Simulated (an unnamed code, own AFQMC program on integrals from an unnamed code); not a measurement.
Two steps: the unnamed code writes the Fock matrix and Cholesky factors of the valence space, and afqmc projects on them the lowest state that overlaps trial and start.

```yaml
crystal:
  periodic: [false, false, false]
  atoms:
    - {symbol: C, position_ang: [-1.348795, 1.596797, 0.789651]}
    - {symbol: C, position_ang: [-0.721338, 0.260400, 1.197386]}
    - {symbol: Mg, position_ang: [0.530040, -0.682507, -0.225950]}
    - {symbol: C, position_ang: [1.774547, -1.625982, -1.630725]}
    - {symbol: H, position_ang: [-1.984415, 1.503361, -0.107623]}
    - {symbol: H, position_ang: [-1.989336, 2.031210, 1.579253]}
    - {symbol: H, position_ang: [-0.588258, 2.360675, 0.553269]}
    - {symbol: H, position_ang: [-0.138571, 0.395104, 2.128922]}
    - {symbol: H, position_ang: [-1.520792, -0.453572, 1.474276]}
    - {symbol: H, position_ang: [2.473971, -0.918941, -2.110589]}
    - {symbol: H, position_ang: [1.199120, -2.103444, -2.443250]}
    - {symbol: H, position_ang: [2.390828, -2.418302, -1.170620]}
basis:
  gaussian: {orbitals: def2-TZVP}
magnetization: {spin_polarized: false}
correlation: {method: ccsd_t, electrons: outside_noble_gas, hamiltonian_folder: ham}
```

```sh
$ dft run in.yaml --threads 1 --pin off --events-out ev --progress --plain --max-ram 24576MiB --backend cuda --devices 0, --max-vram 18GiB
```

Options of the walk:

```
--method phaseless --trial cisd --walkers 700 --populations 10 --least-time 60 --time-step 0.005 --steps-per-block 50 --equilibration-blocks 28 --max-blocks 4000 --target-error 0.00028 --factor-cut 1e-05 --seed 6997 --release-times 0.24,0.51,0.99,1.5 --release-step 0.03 --release-every 4 --taylor-order 6
```

Times are imaginary, in 1/Eh. The walk had a cap of 257 s. With eight or more populations the least sampling time is a fifth of least-time, and the error comes from their spread.

Output of the walk:

```
orbitals 165  electrons 11 11  factors 1248 of 1269
reference energy -317.87851578 Eh
CCSD correlation -0.61074677 Eh in 11 cycles, weight of the determinant in the CISD state 0.8022
energy of the start -318.489261 Eh
 block  time / (1/Eh)  mean weight  energy / Eh
     1     0.250  1.0010  -318.470088
     2     0.500  1.0001  -318.481943
     3     0.750  1.0012  -318.492374
     4     1.000  0.9999  -318.496641
     5     1.250  0.9990  -318.502994
    10     2.500  1.0003  -318.512573
    31     7.750  1.0007  -318.515490
    51    12.750  0.9997  -318.505751
    56    14.000  0.9987  -318.511178
    66    16.500  1.0010  -318.520686
    81    20.250  1.0001  -318.513791
   106    26.500  1.0000  -318.514174
   131    32.750  0.9997  -318.511705
   156    39.000  1.0003  -318.510655
   181    45.250  0.9999  -318.513399
   206    51.500  0.9996  -318.514953
   216    54.000  1.0003  -318.511805
error from the spread of 10 populations
released: time / (1/Eh)  energy / Eh  error  mean overlap
  0.24  -318.514069  0.000375  0.9954
  0.51  -318.514597  0.000457  0.9840
  0.99  -318.514465  0.000291  0.9674
  1.50  -318.513880  0.000914  0.9580
energy -318.513472 +/- 0.000396 Eh
(rows thinned)
```

The run passed its tests (sampling time, drift between the halves within three errors, error under three times the target), which doesn't prove that it has relaxed, ending at its cap on processor time.

Against this walk (error 10.8 meV) on the same determinant: CCSD(T) 48.7 meV higher. The error is statistical and leaves out the bias of the constraint. Released to 0.99 1/Eh the energy lies 27 ± 13 meV (both errors) below the phaseless value, which shows part or all of the bias of the constraint, and CCSD(T) lies 75.7 meV above the released value.

Cautions: constraint bias not in the error; error above the target (10.8 against 7.6 meV).

The walk took 4.3 min on 1 × NVIDIA H100 80GB HBM3 with 2 threads of AMD EPYC 7R13 Processor (Zen 3), on a shared host (the card was shared). The log's last line is the phaseless energy.
